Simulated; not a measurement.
Geometry optimisation, RKS PBE-D4/STO-3G.

The input (input.yaml):

```yaml
crystal:
  periodic: [false, false, false]
  atoms:
    - { symbol: C, position_ang: [-0.3325, 0.9681, 0.0732] }
    - { symbol: C, position_ang: [0.3092, -0.2257, -0.3808] }
    - { symbol: C, position_ang: [0.2868, -1.4425, 0.3209] }
    - { symbol: "N", position_ang: [-0.4708, -1.4723, -0.5658] }
    - { symbol: H, position_ang: [-0.9523, 1.4358, -0.7834] }
    - { symbol: H, position_ang: [-1.45395, -1.58892, -0.88425] }
    - { symbol: H, position_ang: [0.3773, 1.7588, 0.396] }
    - { symbol: H, position_ang: [1.0679, -0.0429, -1.1798] }
    - { symbol: H, position_ang: [0.8713, -1.8627, 1.2121] }
basis:
  gaussian: { orbitals: STO-3G }
hamiltonian:
  xc: pbe
  dispersion: d4
relax:
  f_tol: 0.02
  max_steps: 50
output:
  orbitals: {}
```

Launched with:

```bash
$ dft run input.yaml --threads 1 --pin off --max-ram 2048MiB --backend cpu --events-out ev --progress --plain --runs-dir out
```

Problem. Where does it end, and by what steps?

Solution. The forces met the threshold. Limits of this set-up: minimal basis. After 11 steps the energy has fallen by 6.616 eV; H5 moved furthest, 0.91 Å. The start is strongly strained (largest force component 20 eV/Å). Joined: C1–C3.

| step | energy less start (eV) | largest force component (eV/Å) | accepted |
| --- | --- | --- | --- |
| 0 | 0.0000 | 20.097 | yes |
| 1 | -2.5671 | 3.269 | yes |
| 2 | -3.1884 | 1.730 | yes |
| 3 | -3.8101 | 2.394 | yes |
| 4 | -4.7640 | 3.520 | yes |
| 5 | -6.0965 | 3.189 | yes |
| 6 | -5.7985 | 8.750 | no |
| 7 | -6.5440 | 0.903 | yes |
| 8 | -6.5935 | 0.642 | yes |
| 9 | -6.6115 | 0.463 | yes |
| 10 | -6.6156 | 0.066 | yes |
| 11 | -6.6161 | 0.015 | yes |

```xyz
9
Properties=species:S:1:pos:R:3
C -0.230 0.614 0.064
C 0.509 -0.334 -0.886
C 0.112 -0.823 0.469
N -0.434 -1.554 -0.779
H -1.287 0.881 -0.146
H -1.428 -1.123 -0.915
H 0.360 1.427 0.529
H 1.456 -0.282 -1.444
H 0.646 -1.278 1.316
```

Whether the end is a true minimum wasn't checked by a vibrational analysis.

The run took 17 s on 1 thread of Arm Neoverse V2, with other jobs on the host, peak memory 0.099 GiB.
